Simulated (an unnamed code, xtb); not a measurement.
## Loss of CH4: C3H4F2 → C2F2 + CH4

Species: C3H4F2 `C/C(F)=C\F`, singlet; C2F2 `FC#CF`, singlet; CH4 (methane) `C`, singlet. 

Shapes, held fixed at every level: PBE0-D4/def2-TZVP. Programs: unnamed code, xtb 6.7.1. The zero-point and thermal change to 298 K, harmonic and unscaled (PBE0-D4/def2-TZVP), is -10.2 kJ/mol.

```
               level                   kind  ΔH(298 K) (kJ/mol)  less CCSD(T)/CBS estimate core time (sum over the molecules)
            GFN2-xTB         semi-empirical              +212.0                      -76.8                                  –
       HF/def2-TZVPP           Hartree–Fock              +277.8                      -11.0                                  –
    SPW92/def2-TZVPP                    LDA              +320.3                      +31.5                              4.2 s
   PBE-D4/def2-TZVPP                    GGA              +289.5                       +0.7                                8 s
   B2PLYP/def2-TZVPP          double hybrid              +277.9                      -10.9                               15 s
        MP2/def2-SVP    perturbation theory              +274.6                      -14.2                                  –
    CCSD(T)/def2-SVP  coupled cluster or CI              +281.3                       -7.5                               12 s
CCSD(T)/CBS estimate  coupled cluster or CI              +288.8                        0.0                            5.5 min
```

The highest level, CCSD(T)/CBS estimate, gives ΔH(298 K) = +288.8 kJ/mol; the levels span +212.0 to +320.3. GFN2-xTB strays far from the other rows. The column of differences is taken from that level and isn't an error. No measured value is set beside it here. The CBS estimate extrapolates MP2 from def2-TZVPP and def2-QZVPP and adds CCSD(T) − MP2 in the triple-zeta set, cores frozen. Core time is wall time times threads, on shared x86 and Arm servers, and rough.

Run times of the runs behind this, on various AMD EPYC, Arm Neoverse and Intel Xeon processors (where recorded): PBE0-D4/def2-TZVP vibrational analysis in the unnamed code (3 runs, 4 to 9 atoms), 1.7 s to 1.8 min each on 2 threads. The times give a sense of scale. Some hosts were shared, so the times are rough. The unnamed code was a development build.
